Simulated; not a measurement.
System: antifluorite Mg2Sn. Method: G0W0@HSE06 (hard PAW, contour deformation).

The same calculation (at the measured cell, 25.817 Å³/atom) with different numerical settings; throughout: k mesh 2×2×2:

```tsv
run	response cutoff (eV)	empty bands	quasiparticle gap on the mesh (eV)	quasiparticle gap at Γ (eV)	rough time
1	100	323	0.331	2.346	2 core-min
2	150	594	0.369	2.330	6 core-min
3	200	914	0.386	2.315	10 core-min
4	250	1277	0.397	2.307	20 core-min
5	300	1679	0.405	2.305	20 core-min
```

In the column quasiparticle gap on the mesh (eV) the first row differs from the last by -0.074 and the next to last by -0.008.

The last row is no converged limit: other settings stay fixed.

Spin–orbit coupling is not included.

Note: filled d or f shells below the valence bands can shift G0W0 gaps through exchange with them, which wasn't tested here. Note: GW on a hybrid start was not checked against another program.

The program is a code for electronic structure.
